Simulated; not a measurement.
**CH3ClSi: structure from calculated spectroscopic constants**

These gas-phase data were calculated for one isomer of CH3ClSi at PBE0-D3(BJ)/def2-SVP (harmonic, unscaled wavenumbers; equilibrium rotational constants with average atomic masses):

| Quantity | Value |
| --- | --- |
| rotational constants | 16.26, 4.368, 3.518 GHz |
| all wavenumbers above 1500 cm⁻¹ | 3159, 3131, 3032 |
| dipole moment | 1.84 D (PBE0/def2-TZVPD) |

Candidates:

(1) `C[Si]Cl`, a singlet
(2) `C=[SiH]Cl`, a singlet

Problem. Assign the data to one candidate and say why.

Solution. Candidate (1). No mode falls between 2000 and 2380 cm⁻¹, where the Si–H stretch of (2) would stand.

The same quantities for all candidates:

|  | rotational constants (GHz) | wavenumbers above 1500 cm⁻¹ | dipole (D) | E above the lowest, PBE0-D3(BJ)/def2-SVP (kcal/mol) |
| --- | --- | --- | --- | --- |
| (1) | 16.26, 4.368, 3.518 | 3159, 3131, 3032 | 1.84 | 0.0 |
| (2) | 28.14, 3.838, 3.377 | 3293, 3179, 2314 | 0.89 | 13.0 |

Each candidate is one conformer. Programs: an electronic-structure code.

Time and hardware: 6 timed runs behind this (inputs of 6 atoms) took 8.4 to 68 s of wall time each (median 17 s), on one thread of Arm Neoverse N1. The hosts were shared with other jobs. The program was a development build.
